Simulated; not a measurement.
The gradient vanishes at this geometry of methyl formate (point group Cs).

```xyz
8

C     -1.0170    -0.1752     0.0562
O      0.3077    -0.7147     0.2309
C      1.3000     0.1410    -0.0452
O      1.1653     1.2766    -0.4104
H     -1.1640     0.1302    -0.9802
H     -1.6958    -0.9802     0.3247
H     -1.1597     0.6881     0.7068
H      2.2634    -0.3659     0.1172
```
Charge 0, spin multiplicity 1.

Question: Minimum or saddle, according to r2SCAN/def2-TZVP, unrestricted?

Answer: Minimum. Harmonic wavenumbers (cm⁻¹): 140, 307, 354, 776, 931, 1028, 1168, 1170, 1217, 1390, 1456, 1478, 1491, 1791, 3019, 3052, 3132, 3172. No other multiplicity that converged ends lower. At this point <S²> = 0.00.
